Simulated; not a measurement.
A run for the program: R-r2SCAN/def2-TZVPPD on C2H6O (SMILES COC) with ghost functions, monomers drawn apart or pushed together. Files ending in .json are basis or fitting sets from the Basis Set Exchange.

Input:
```yaml
crystal:
  periodic: [false, false, false]
  atoms:
    - {symbol: C, position_ang: [-1.17642085, 0.15424299, 3.57153313]}
    - {symbol: O, position_ang: [0.12546736, 0.34213310, 2.99246601]}
    - {symbol: C, position_ang: [1.14013998, -0.44572573, 3.63686343]}
    - {symbol: H, position_ang: [-1.12283969, 0.38613866, 4.63485797]}
    - {symbol: H, position_ang: [-1.50529201, -0.87513377, 3.41520463]}
    - {symbol: H, position_ang: [-1.84378465, 0.83992407, 3.06080579]}
    - {symbol: H, position_ang: [1.15071845, -0.20135553, 4.69868829]}
    - {symbol: H, position_ang: [2.08202912, -0.17793193, 3.17049902]}
    - {symbol: H, position_ang: [0.93538229, -1.50747452, 3.48528368]}
basis:
  gaussian:
    orbitals: def2-TZVPPD.json
    ghost_atoms:
      - {symbol: B, position_ang: [0.14918511, 0.22652032, 1.09459427]}
      - {symbol: H, position_ang: [1.28059298, 0.51303444, 0.80575931]}
      - {symbol: H, position_ang: [-0.68599582, 1.01994754, 0.75031255]}
      - {symbol: H, position_ang: [-0.14383264, -0.93132885, 0.90094488]}
hamiltonian:
  xc: {name: r2SCAN}
scf: {lower_state_search: off}
```

The log:

```
WARN dft: RAYON_NUM_THREADS=2 ignored (pool sized by the plan → 2); use --threads N
Functional definition: r2SCAN
these checks for a lower state are left out or cut short: stability, starts, cluster_reference, orbital_swaps, neighbouring_geometries, increment
integrals: 0.21 GiB planned
1183 factors; their error is unknown
mean field: 1.87 GiB planned
mean field evaluation 1: about -4210.6040 eV, gradient 5.6e1 eV
mean field evaluation 2: about -4204.3664 eV, gradient 7.7e1 eV
mean field evaluation 4: about -4217.6351 eV, gradient 4.1e0 eV
mean field evaluation 8: about -4217.6666 eV, gradient 4.9e-2 eV
mean field evaluation 16: about -4217.6299 eV, gradient 3.1e-5 eV
mean field -4217.62987229 eV, -154.9950389944 hartree, gradient 2.9e-6 eV, S^2 0.000000; 0 other end points of the search recorded, 0 dependent functions left out
reference -4217.62988587 eV, -154.9950394937 hartree; 13, 13 occupied and 291, 291 virtual orbitals, 1183 factors
Total energy: -4217.62988587 eV, -154.9950394937 hartree
Checks for a lower state left out: stability, starts, cluster_reference, orbital_swaps, neighbouring_geometries, increment
```

The run converged.

Cost: around 4 core-seconds (rough).
